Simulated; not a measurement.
**Worked example: the barrier**

An elementary step of C3H5F, singlet (C₃H₅F (C=C(C)F) → C₃H₅F (C=C(C)F); bonds formed: H1–C5; bonds broken: H1–C2). “Start” is the structure reached by relaxing down from the saddle towards the reactants; PBE0-D4/def2-TZVP structures. The saddle:

```
9
angstrom
H -0.3811 -0.9362 -0.3503
C 0.8250 -0.2210 -0.7999
C 0.2202 0.5410 0.2024
F 0.6944 1.7060 0.6383
C -0.9400 -0.0615 0.6942
H 1.9085 -0.2578 -0.9190
H 0.2813 -0.3113 -1.7366
H -0.8090 -0.9854 1.2514
H -1.7992 0.5262 1.0195
```

Computed with an electronic-structure code (basis: def2-TZVPP and def2-QZVPP); correlated methods freeze the cores.

Energies in eV:

| quantity | saddle | start |
| --- | --- | --- |
| Hartree–Fock, triple zeta (X = 3) | -5873.89657 | -5878.24040 |
| Hartree–Fock, quadruple zeta (X = 4) | -5874.16369 | -5878.50588 |
| MP2 correlation, X = 3 | -21.14264 | -20.29247 |
| MP2 correlation, X = 4 | -22.67296 | -21.81792 |
| CCSD(T) correlation, X = 3 | -22.67603 | -21.90222 |

**Question.** Work out the barrier at the basis limit: extrapolate Hartree–Fock as E(X) = E∞ + A exp(−7.88 √X) and the MP2 correlation as E(X) = E∞ + B X^−2.97 (the exponents that Neese and Valeev fitted for def2-TZVPP and QZVPP), then add CCSD(T) − MP2 in triple zeta.

**Answer.** Each step is linear, so take the differences first (saddle − start): Hartree–Fock 4.34383 (X = 3) and 4.34219 (X = 4); MP2 correlation -0.85017 and -0.85504; CCSD(T) correlation -0.77381.
Two points give E∞ = E(4) + w [E(4) − E(3)], with w = 1/(exp(7.88 (2 − √3)) − 1) = 0.1377 for Hartree–Fock and w = 1/((4/3)^2.97 − 1) = 0.7407 for the correlation.
Hartree–Fock: 4.34219 + 0.1377 × (-0.00164) = 4.3420 eV.
MP2 correlation: -0.85504 + 0.7407 × (-0.00487) = -0.8586 eV.
CCSD(T) − MP2: -0.77381 − (-0.85017) = 0.0764 eV.
Sum: 4.3420 + (-0.8586) + 0.0764 = 3.5598 eV, or 82.09 kcal/mol. Plain CCSD(T) in triple zeta gives 3.5700 eV, so the larger basis shifts the result by -0.0102 eV.

No T1 diagnostic of these runs exceeds 0.013. The restricted Hartree–Fock reference is unstable towards an unrestricted one at one or more of these structures.

For scale, one of the runs: CCSD(T)/def2-TZVPP, 194 basis functions, launched by `dft run in.yaml --threads 2 --pin off --events-out ev --progress --plain --max-ram 4352MiB`. Time: 48 s of wall clock on 2 CPU threads of an Intel Xeon Platinum 8488C; the host was shared. Peak host memory: 2.4 GiB.
